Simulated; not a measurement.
Input (RPA@PBE/cc-pVTZ):

Input:
```yaml
crystal:
  periodic: [false, false, false]
  atoms:
    - {symbol: C, position_ang: [-0.00765201, 0.00466428, -0.11016720]}
    - {symbol: O, position_ang: [0.06716463, -0.04072056, 1.10546523]}
    - {symbol: O, position_ang: [0.01590056, -0.01200809, -1.23171942]}
    - {symbol: H, position_ang: [-0.61860949, 0.39384354, 1.67103665]}
basis:
  gaussian:
    orbitals: cc-pVTZ
hamiltonian:
  xc: pbe
total_charge: 1
magnetization: {spin_polarized: false}
correlation: {method: rpa, electrons: outside_noble_gas}
```

End of the output:

```
integrals: 0.05 GiB planned
633 factors; integrals over basis functions are off by at most 1.2e-3 eV
mean field: 0.28 GiB planned
mean field evaluation 1: about -5122.0420 eV, gradient 9.4e1 eV
mean field evaluation 2: about -5122.0339 eV, gradient 9.4e1 eV
mean field evaluation 4: about -5129.6571 eV, gradient 5.0e1 eV
mean field evaluation 8: about -5134.3340 eV, gradient 1.9e-1 eV
mean field evaluation 16: about -5134.3306 eV, gradient 2.6e-5 eV
mean field -5134.33062633 eV, -188.6831703432 hartree, gradient 5.1e-6 eV, S^2 0.000000; 0 other end points of the search recorded, 0 dependent functions left out
3 core orbitals not correlated
reference -5112.68055183 eV, -187.8875447803 hartree; 8, 8 occupied and 93, 93 virtual orbitals, 633 factors
Total energy: -5137.10042840 eV, -188.7849586920 hartree
```

It need not be the lowest isomer of its formula.
